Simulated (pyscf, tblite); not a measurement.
Routes from H₃Si–O–PH₂ + H atom (H•)

Candidate steps break at most two bonds and form at most two. Each was searched with GFN2-xTB (tblite) first. Optimised with ωB97X-D3(BJ)/def2-SVP in PySCF. Energies: ωB97M-D3(BJ)/def2-TZVP, kcal/mol, from the separated reactants, doublet surface; ΔG‡ with ideal gas, 1 atm, RRHO with modes under 100 cm⁻¹ raised to 100, one conformer, R ln 2 for chiral ones without a mode under 150 cm⁻¹.

```json
[
 {"products": "•H₂Si–O–PH₂ + H₂", "type": "hydrogen abstraction", "ΔE‡": "5.1", "ΔE": "-9.2", "ΔG‡ 298 K": "9.8", "ΔG‡ 900 K": "22.8", "ν‡ (cm⁻¹)": "1027i"},
 {"products": "H₃Si–O–PH₂ + H•", "type": "substitution at Si", "ΔE‡": "10.6", "ΔE": "0.0", "ΔG‡ 298 K": "18.2", "ΔG‡ 900 K": "34.2", "ν‡ (cm⁻¹)": "475i"}
]
```

Candidates for which no direct saddle was found, with how the search ended (this doesn't prove that none exists):
- H₃Si–O–PH• + H₂, by a concerted step in which H• adds to Si while a hydrogen of Si leaves with one of P: search ended on a saddle between other species. Simple abstraction of a hydrogen from P by H• is a different step and is not covered here.

Plain bond fissions and candidates not yet searched are not listed, and one of them may be faster. Each barrier is that of the saddle found; lower ones may exist.
